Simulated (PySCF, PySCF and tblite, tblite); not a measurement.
# C3H7NS: a path driven as rotation about a bond, and NMR exchange

Aim: the barrier and rate of rotation about a bond in C3H7NS (`CNC(C)=S`), and what it does to NMR lines.

Computed with tblite 0.8.0 (tight binding) and PySCF 2.14.0 (DFT, with response routines of our own); each step states its level. Atoms count from 0 throughout.

### Step 1. The molecule as given

12 atoms, charge 0, multiplicity 1; geometry from: force field or distance geometry start.

Bonds of the start (Å): C0–H5 1.10, C0–H6 1.09, C0–H7 1.09, C0–N1 1.44, C2–C3 1.52, C2–S4 1.67, C3–H10 1.09, C3–H11 1.10, C3–H9 1.09, N1–C2 1.35, N1–H8 1.03.

### Step 2. GFN2-xTB relaxation, start minimum

What the job is given:

```
{"job": {"xc": "GFN2-xTB", "basis": "xTB", "kind": "relax"}, "charge": 0, "multiplicity": 1}
C      1.501600     0.298300    -0.355700
N      0.634600    -0.800100     0.003100
C     -0.686500    -0.741800     0.290300
C     -1.402700     0.592900     0.139500
S     -1.506800    -2.128400     0.747900
H      1.023200     0.880000    -1.158900
H      1.642800     0.941200     0.517000
H      2.458900    -0.092200    -0.687800
H      1.072200    -1.718000     0.153100
H     -0.846900     1.367000     0.673900
H     -1.471700     0.847700    -0.913900
H     -2.417400     0.552800     0.565500
```

The run is started by

```
$ OMP_NUM_THREADS=1 python ens_run.py task.json out
```

The driver reads the study from task.json and runs its stages one after another.

The log of the run:

```text
step      E/eV     max force
  0    -439.50217    1.180
  1    -439.54181    0.433
  2    -439.55662    0.276
  3    -439.56252    0.224
  4    -439.56617    0.164
  5    -439.56836    0.130
  6    -439.57024    0.097
  7    -439.57098    0.061
  8    -439.57121    0.030
  9    -439.57131    0.027
 10    -439.57140    0.027
 11    -439.57147    0.025
 12    -439.57152    0.021
 13    -439.57156    0.023
 14    -439.57164    0.029
 15    -439.57175    0.039
 16    -439.57189    0.040
 17    -439.57202    0.029
 18    -439.57212    0.028
 19    -439.57221    0.030
 20    -439.57232    0.039
 21    -439.57247    0.038
 22    -439.57261    0.032
 23    -439.57274    0.033
 24    -439.57287    0.032
 25    -439.57298    0.028
 26    -439.57306    0.025
 27    -439.57312    0.020
 28    -439.57318    0.019
 29    -439.57326    0.022
 30    -439.57335    0.031
 31    -439.57343    0.035
 32    -439.57351    0.033
 33    -439.57363    0.035
 34    -439.57375    0.033
 35    -439.57385    0.021
 36    -439.57389    0.023
 37    -439.57392    0.023
 38    -439.57397    0.021
 39    -439.57403    0.026
 40    -439.57410    0.023
 41    -439.57414    0.016
 42    -439.57417    0.012
 43    -439.57418    0.010
 44    -439.57419    0.011
 45    -439.57420    0.010
 46    -439.57421    0.010
 47    -439.57422    0.010
 48    -439.57423    0.008
 49    -439.57424    0.007
 50    -439.57425    0.005
 51    -439.57425    0.005
 52    -439.57425    0.004
 53    -439.57426    0.004
 54    -439.57426    0.004
 55    -439.57426    0.005
 56    -439.57426    0.006
 57    -439.57427    0.006
 58    -439.57427    0.007
 59    -439.57427    0.008
 60    -439.57428    0.007
 61    -439.57429    0.007
 62    -439.57430    0.008
 63    -439.57431    0.009
 64    -439.57432    0.011
 65    -439.57435    0.018
 66    -439.57440    0.023
 67    -439.57446    0.027
 68    -439.57454    0.020
 69    -439.57461    0.014
 70    -439.57467    0.017
 71    -439.57472    0.020
 72    -439.57457    0.067
 73    -439.57475    0.017
 74    -439.57476    0.014
 75    -439.57479    0.020
 76    -439.57480    0.007
 77    -439.57480    0.006
 78    -439.57481    0.005
 79    -439.57481    0.004
 80    -439.57482    0.004
 81    -439.57482    0.004
 82    -439.57482    0.004
 83    -439.57482    0.004
 84    -439.57482    0.004
 85    -439.57483    0.003
 86    -439.57483    0.003
```

Relaxing gained 0.073 eV and moved the atoms by 0.15 Å on average (rms).

### Step 3. Relaxed scan, rotation

What the job is given:

```
{"job": {"xc": "GFN2-xTB", "basis": "xTB", "coordinate": [["t", [3, 2, 1, 0], 0.25], ["t", [3, 2, 1, 8], 0.25], ["t", [4, 2, 1, 0], 0.25], ["t", [4, 2, 1, 8], 0.25]], "kind": "drive"}, "charge": 0, "multiplicity": 1}
C      1.452755     0.289333    -0.394378
N      0.616956    -0.810167     0.014423
C     -0.689916    -0.740738     0.303819
C     -1.360766     0.587994     0.195139
S     -1.497353    -2.097074     0.760741
H      1.087962     0.734990    -1.323515
H      1.479633     1.067683     0.372798
H      2.463870    -0.074045    -0.556907
H      1.034038    -1.725652     0.099472
H     -0.892272     1.308408     0.865849
H     -1.284533     0.971841    -0.822304
H     -2.409175     0.486741     0.458837
```

The log of the run:

```text
point  coordinate     E/eV
  0    -75.800     -439.52760
  1    -61.500     -439.39231
  2    -47.000     -439.17901
  3    -31.800     -438.94104
  4    -16.000     -438.75987
  5      0.100     -438.68602
  6     16.300     -438.75948
  7     32.100     -438.95468
  8     46.800     -439.24581
  9     61.400     -439.42331
 10     75.800     -439.53648
 11     90.000     -439.56783
```

The highest point is number 5, 19.4 kcal/mol above the first.

### Step 4. Nudged elastic band, leg 1

Changed since step 3:

```diff
@@ -1,2 +1,2 @@
-{"job": {"xc": "GFN2-xTB", "basis": "xTB", "coordinate": [["t", [3, 2, 1, 0], 0.25], ["t", [3, 2, 1, 8], 0.25], ["t", [4, 2, 1, 0], 0.25], ["t", [4, 2, 1, 8], 0.25]], "kind": "drive"}, "charge": 0, "multiplicity": 1}
+{"job": {"xc": "GFN2-xTB", "basis": "xTB", "kind": "neb"}, "charge": 0, "multiplicity": 1}
 C      1.452755     0.289333    -0.394378
```

The log of the run:

```text
image   E - E0 / eV
  0       0.0000
  1       0.2660
  2       0.8886
  3       0.5868
  4       0.1515
  5       0.0069
  6      -0.0074
```

The highest point is number 2, 20.5 kcal/mol above the first.

### Step 5. Saddle search, leg 1

What the job is given:

```
{"job": {"xc": "GFN2-xTB", "basis": "xTB", "kind": "saddle"}, "charge": 0, "multiplicity": 1}
C      1.576177     0.187850    -0.155950
N      0.617336    -0.906737    -0.184959
C     -0.600110    -0.646365     0.480522
C     -1.478651     0.463442    -0.007058
S     -0.993485    -1.539071     1.774052
H      1.256805     1.080193    -0.711160
H      1.746952     0.462923     0.884064
H      2.512731    -0.172706    -0.577259
H      0.440727    -1.191191    -1.145553
H     -1.130231     1.409293     0.412445
H     -1.446827     0.545056    -1.093516
H     -2.501425     0.307314     0.324373
```

The log of the run:

```text
step      E/eV     max force
  0    -438.68619   0.0079
  1    -438.68675   0.1398
  2    -438.68695   0.0356
  3    -438.68658   0.0066
  4    -438.68697   0.0122
  5    -438.68722   0.0201
  6    -438.68743   0.0099
  7    -438.68758   0.0270
  8    -438.68752   0.0042
lowest wavenumbers (cm-1): -218.2 97.5 201.8 237.6 344.5 358.5
```

Point group C1; 1 imaginary mode, 218i cm⁻¹, carried by C0, H8, N1, H6. Steps downhill from it reached both ends.

### Step 6. Saddle search, other pyramid

What the job is given:

```
{"job": {"xc": "GFN2-xTB", "basis": "xTB", "kind": "saddle"}, "charge": 0, "multiplicity": 1}
C      0.727626    -2.216349    -0.800576
N      0.620200    -0.902158    -0.184683
C     -0.603276    -0.650874     0.473842
C     -1.479802     0.460554    -0.012821
S     -1.008057    -1.560080     1.752135
H      0.715019    -3.050265    -0.085716
H     -0.102892    -2.335369    -1.495320
H      1.658397    -2.250460    -1.363637
H      1.399811    -0.749532     0.450636
H     -1.079306     1.415923     0.331916
H     -1.512033     0.485345    -1.102518
H     -2.484414     0.350356     0.385277
```

The log of the run:

```text
step      E/eV     max force
  0    -438.75448   0.7704
  1    -438.80433   0.2128
  2    -438.80849   0.3310
  3    -438.81133   0.0435
  4    -438.81189   0.0288
  5    -438.81135   0.1983
  6    -438.81276   0.0254
  7    -438.81312   0.0886
  8    -438.81310   0.0102
  9    -438.81338   0.0271
 10    -438.81325   0.0041
 11    -438.81340   0.0051
 12    -438.81349   0.0096
 13    -438.81353   0.0095
 14    -438.81354   0.0010
lowest wavenumbers (cm-1): -204.1 113.4 192.8 220.1 341.5 371.9
```

Point group C1; 1 imaginary mode, 204i cm⁻¹, carried by C0, N1, H8, C3. Steps downhill from it reached both ends.

### Step 7. Shieldings, start: PBE0/pcSseg-1 in chloroform

What the job is given:

```
{"job": {"kind": "nmr", "xc": "PBE0", "basis": "pcSseg-1", "solvent": "chloroform", "pop": false}, "charge": 0, "multiplicity": 1}
C      1.452755     0.289333    -0.394378
N      0.616956    -0.810167     0.014423
C     -0.689916    -0.740738     0.303819
C     -1.360766     0.587994     0.195139
S     -1.497353    -2.097074     0.760741
H      1.087962     0.734990    -1.323515
H      1.479633     1.067683     0.372798
H      2.463870    -0.074045    -0.556907
H      1.034038    -1.725652     0.099472
H     -0.892272     1.308408     0.865849
H     -1.284533     0.971841    -0.822304
H     -2.409175     0.486741     0.458837
```

The log of the run:

```text
coarse grid: 10288 points
cycle   1  E = -571.0272119540  dE =  5.677e-01  |g| = 3.765e-01  |ddm| = 3.052e+00
cycle   2  E = -570.9975700263  dE =  2.964e-02  |g| = 5.289e-01  |ddm| = 1.068e+00
cycle   3  E = -571.0682352151  dE = -7.067e-02  |g| = 1.059e-01  |ddm| = 6.217e-01
cycle   4  E = -571.0708360424  dE = -2.601e-03  |g| = 2.719e-02  |ddm| = 1.177e-01
cycle   5  E = -571.0709984393  dE = -1.624e-04  |g| = 8.258e-03  |ddm| = 2.891e-02
cycle   6  E = -571.0710130547  dE = -1.462e-05  |g| = 3.014e-03  |ddm| = 9.224e-03
cycle   7  E = -571.0710149143  dE = -1.860e-06  |g| = 7.371e-04  |ddm| = 2.637e-03
final grid: 93968 points
cycle   8  E = -571.1009402313  dE = -2.793e-05  |g| = 9.795e-03  |ddm| = 2.533e-02
cycle   9  E = -571.1009066537  dE =  3.358e-05  |g| = 1.491e-02  |ddm| = 2.349e-02
cycle  10  E = -571.1009643715  dE = -5.772e-05  |g| = 1.751e-03  |ddm| = 1.572e-02
cycle  11  E = -571.1009650802  dE = -7.086e-07  |g| = 2.032e-04  |ddm| = 1.466e-03
cycle  12  E = -571.1009650870  dE = -6.832e-09  |g| = 8.951e-05  |ddm| = 2.118e-04
cycle  13  E = -571.1009650887  dE = -1.649e-09  |g| = 3.960e-05  |ddm| = 9.885e-05
cycle  14  E = -571.1009650890  dE = -3.317e-10  |g| = 5.001e-06  |ddm| = 2.914e-05
converged SCF energy = -571.1009650890

GIAO shielding tensors (ppm)
atom      isotropic    diamagn.    paramagn.     s11        s22        s33       span
  0 C      153.567     246.788     -93.221    131.695    144.716    184.289     52.594
  1 N      101.411     326.277    -224.865    -32.412    142.804    193.842    226.254
  2 C      -26.598     254.593    -281.191   -163.538    -43.972    127.717    291.256
  3 C      156.084     249.162     -93.079    138.905    145.128    184.218     45.313
  4 S      254.492    1057.441    -802.949     20.994    256.864    485.618    464.624
  5 H       28.549      29.870      -1.321     24.593     26.976     34.077      9.483
  6 H       28.549      29.871      -1.323     24.590     26.974     34.082      9.491
  7 H       28.571      28.291       0.280     24.173     26.848     34.692     10.519
  8 H       24.444      33.179      -8.735     18.396     25.247     29.690     11.294
  9 H       29.209      29.807      -0.598     25.277     28.247     34.102      8.825
 10 H       29.209      29.798      -0.589     25.281     28.237     34.111      8.830
 11 H       28.960      28.955       0.005     24.233     29.830     32.817      8.584
```

It took 8.7 s on 1 thread of Arm Neoverse V1, shared host; peak memory 0.64 GiB.

In short: HOMO -6.18 eV, LUMO -0.70 eV; dipole 6.63 D.

### Step 8. Shieldings: PBE0/pcSseg-1 in chloroform

What the job is given:

```
{"job": {"kind": "nmr", "xc": "PBE0", "basis": "pcSseg-1", "solvent": "chloroform", "pop": false}, "charge": 0, "multiplicity": 1}
C      0.737318    -2.157417    -0.815701
N      0.597509    -0.856810    -0.168743
C     -0.631164    -0.696408     0.515060
C     -1.462371     0.423160     0.003060
S     -1.109665    -1.651803     1.743070
H      0.636984    -2.998849    -0.119641
H     -0.033791    -2.244273    -1.580778
H      1.713633    -2.199617    -1.293253
H      1.365840    -0.740702     0.489083
H     -0.899189     1.353712     0.073455
H     -1.671339     0.258620    -1.054223
H     -2.392492     0.507478     0.557146
```

The log of the run:

```text
coarse grid: 10288 points
cycle   1  E = -570.9881005710  dE =  5.151e-01  |g| = 4.068e-01  |ddm| = 3.062e+00
cycle   2  E = -570.9488643355  dE =  3.924e-02  |g| = 5.931e-01  |ddm| = 8.603e-01
cycle   3  E = -571.0288961215  dE = -8.003e-02  |g| = 1.190e-01  |ddm| = 5.501e-01
cycle   4  E = -571.0323065172  dE = -3.410e-03  |g| = 3.737e-02  |ddm| = 1.432e-01
cycle   5  E = -571.0326570327  dE = -3.505e-04  |g| = 8.858e-03  |ddm| = 4.236e-02
cycle   6  E = -571.0326739637  dE = -1.693e-05  |g| = 2.342e-03  |ddm| = 1.066e-02
cycle   7  E = -571.0326749785  dE = -1.015e-06  |g| = 6.758e-04  |ddm| = 2.132e-03
final grid: 93968 points
cycle   8  E = -571.0624712976  dE = -1.560e-05  |g| = 9.888e-03  |ddm| = 2.219e-02
cycle   9  E = -571.0624225185  dE =  4.878e-05  |g| = 1.660e-02  |ddm| = 2.474e-02
cycle  10  E = -571.0624958050  dE = -7.329e-05  |g| = 2.117e-03  |ddm| = 1.711e-02
cycle  11  E = -571.0624969029  dE = -1.098e-06  |g| = 1.245e-04  |ddm| = 1.685e-03
cycle  12  E = -571.0624969060  dE = -3.148e-09  |g| = 5.467e-05  |ddm| = 1.671e-04
cycle  13  E = -571.0624969066  dE = -5.455e-10  |g| = 2.193e-05  |ddm| = 5.987e-05
converged SCF energy = -571.0624969066

GIAO shielding tensors (ppm)
atom      isotropic    diamagn.    paramagn.     s11        s22        s33       span
  0 C      143.318     243.634    -100.316    106.432    140.580    182.941     76.510
  1 N      166.593     323.926    -157.333     89.667    178.523    231.590    141.923
  2 C      -99.501     255.289    -354.790   -308.768    -98.546    108.812    417.580
  3 C      137.642     246.888    -109.246    113.130    117.029    182.767     69.636
  4 S     -345.056    1057.158   -1402.214  -1172.592   -503.069    640.492   1813.084
  5 H       28.620      28.375       0.245     24.379     27.924     33.556      9.177
  6 H       29.291      28.755       0.537     24.732     28.106     35.036     10.305
  7 H       28.586      28.121       0.465     25.056     26.660     34.041      8.985
  8 H       29.922      33.657      -3.735     23.656     27.572     38.537     14.880
  9 H       28.571      29.346      -0.775     25.419     27.782     32.512      7.093
 10 H       28.494      28.914      -0.420     25.703     27.765     32.015      6.312
 11 H       28.249      29.362      -1.112     24.687     28.761     31.300      6.612
```

Wall time 8.6 s (1 thread of Arm Neoverse V1, shared host); peak memory 0.68 GiB.

This run: HOMO -6.51 eV, LUMO -2.07 eV; dipole 2.43 D.

### Step 9. Shieldings, end: PBE0/pcSseg-1 in chloroform

What the job is given:

```
{"job": {"kind": "nmr", "xc": "PBE0", "basis": "pcSseg-1", "solvent": "chloroform", "pop": false}, "charge": 0, "multiplicity": 1}
C      1.889177    -0.096643    -0.019112
N      0.508705     0.098117    -0.372803
C     -0.530805    -0.116085     0.446378
C     -1.880692     0.147893    -0.147562
S     -0.361214    -0.634140     1.994539
H      2.447923     0.834234    -0.132187
H      1.928430    -0.416895     1.021032
H      2.342998    -0.863779    -0.649795
H      0.318095     0.413038    -1.313352
H     -1.948869     1.176726    -0.501657
H     -2.059533    -0.518535    -0.991846
H     -2.649170    -0.020181     0.600826
```

The log of the run:

```text
coarse grid: 10288 points
cycle   1  E = -571.0290265597  dE =  5.729e-01  |g| = 3.768e-01  |ddm| = 3.054e+00
cycle   2  E = -571.0012648340  dE =  2.776e-02  |g| = 5.226e-01  |ddm| = 1.055e+00
cycle   3  E = -571.0700565647  dE = -6.879e-02  |g| = 1.041e-01  |ddm| = 6.179e-01
cycle   4  E = -571.0725772262  dE = -2.521e-03  |g| = 2.591e-02  |ddm| = 1.158e-01
cycle   5  E = -571.0727313175  dE = -1.541e-04  |g| = 7.383e-03  |ddm| = 3.003e-02
cycle   6  E = -571.0727427367  dE = -1.142e-05  |g| = 3.055e-03  |ddm| = 8.375e-03
cycle   7  E = -571.0727446808  dE = -1.944e-06  |g| = 6.209e-04  |ddm| = 2.569e-03
final grid: 93968 points
cycle   8  E = -571.1021200599  dE = -2.299e-05  |g| = 8.982e-03  |ddm| = 2.526e-02
cycle   9  E = -571.1020929856  dE =  2.707e-05  |g| = 1.345e-02  |ddm| = 2.195e-02
cycle  10  E = -571.1021402992  dE = -4.731e-05  |g| = 1.642e-03  |ddm| = 1.469e-02
cycle  11  E = -571.1021409267  dE = -6.275e-07  |g| = 1.488e-04  |ddm| = 1.355e-03
cycle  12  E = -571.1021409300  dE = -3.279e-09  |g| = 8.862e-05  |ddm| = 2.273e-04
cycle  13  E = -571.1021409317  dE = -1.750e-09  |g| = 3.123e-05  |ddm| = 8.958e-05
cycle  14  E = -571.1021409319  dE = -2.195e-10  |g| = 4.307e-06  |ddm| = 2.977e-05
converged SCF energy = -571.1021409319

GIAO shielding tensors (ppm)
atom      isotropic    diamagn.    paramagn.     s11        s22        s33       span
  0 C      153.243     244.688     -91.445    127.932    148.487    183.310     55.379
  1 N       99.558     328.018    -228.460    -38.328    163.417    173.584    211.912
  2 C      -21.752     255.439    -277.191   -160.436    -28.403    123.582    284.018
  3 C      152.471     247.907     -95.437    120.282    145.422    191.708     71.426
  4 S      280.374    1058.435    -778.061    -90.201    248.001    683.322    773.523
  5 H       28.768      28.155       0.613     23.758     26.771     35.774     12.016
  6 H       26.522      28.985      -2.463     21.178     28.557     29.830      8.651
  7 H       28.782      28.168       0.614     23.761     26.746     35.840     12.079
  8 H       25.004      34.843      -9.839     18.641     26.522     29.849     11.208
  9 H       29.119      29.115       0.004     25.147     27.886     34.326      9.179
 10 H       29.080      28.998       0.082     25.229     27.731     34.280      9.051
 11 H       29.056      28.999       0.057     24.138     29.896     33.134      8.996
```

Wall time 8.4 s (1 thread of Arm Neoverse V1, shared host); peak memory 0.69 GiB.

In short: HOMO -6.16 eV, LUMO -0.66 eV; dipole 6.12 D.

### Step 10. Single-point energy, saddle of leg 1: PBE0/pcSseg-1 in chloroform

What the job is given:

```
{"job": {"kind": "sp", "xc": "PBE0", "basis": "pcSseg-1", "solvent": "chloroform", "pop": false}, "charge": 0, "multiplicity": 1}
C      1.577190     0.193416    -0.141703
N      0.620200    -0.902158    -0.184683
C     -0.603276    -0.650874     0.473842
C     -1.479802     0.460554    -0.012821
S     -1.008057    -1.560080     1.752135
H      1.250280     1.097065    -0.673821
H      1.758805     0.445712     0.902308
H      2.509700    -0.155164    -0.581536
H      0.450714    -1.180095    -1.148396
H     -1.079306     1.415923     0.331916
H     -1.512033     0.485345    -1.102518
H     -2.484414     0.350356     0.385277
```

The log of the run:

```text
coarse grid: 10288 points
cycle   1  E = -570.9817715601  dE =  5.203e-01  |g| = 4.136e-01  |ddm| = 3.079e+00
cycle   2  E = -570.9425267308  dE =  3.924e-02  |g| = 5.989e-01  |ddm| = 8.896e-01
cycle   3  E = -571.0238958351  dE = -8.137e-02  |g| = 1.214e-01  |ddm| = 5.617e-01
cycle   4  E = -571.0274615679  dE = -3.566e-03  |g| = 3.729e-02  |ddm| = 1.481e-01
cycle   5  E = -571.0278076152  dE = -3.460e-04  |g| = 8.753e-03  |ddm| = 4.174e-02
cycle   6  E = -571.0278236774  dE = -1.606e-05  |g| = 2.434e-03  |ddm| = 1.041e-02
cycle   7  E = -571.0278247806  dE = -1.103e-06  |g| = 6.709e-04  |ddm| = 2.309e-03
final grid: 93968 points
cycle   8  E = -571.0581478345  dE = -1.820e-05  |g| = 1.007e-02  |ddm| = 2.381e-02
cycle   9  E = -571.0580983642  dE =  4.947e-05  |g| = 1.683e-02  |ddm| = 2.497e-02
cycle  10  E = -571.0581731313  dE = -7.477e-05  |g| = 2.146e-03  |ddm| = 1.722e-02
cycle  11  E = -571.0581742558  dE = -1.124e-06  |g| = 1.385e-04  |ddm| = 1.752e-03
cycle  12  E = -571.0581742596  dE = -3.850e-09  |g| = 5.166e-05  |ddm| = 1.607e-04
cycle  13  E = -571.0581742601  dE = -4.679e-10  |g| = 2.399e-05  |ddm| = 6.134e-05
converged SCF energy = -571.0581742601
```

Wall time 4.2 s (1 thread of Arm Neoverse V1, shared host); peak memory 0.57 GiB.

Key values: HOMO -6.40 eV, LUMO -2.03 eV; dipole 4.68 D.

[end of part 1 of 2]
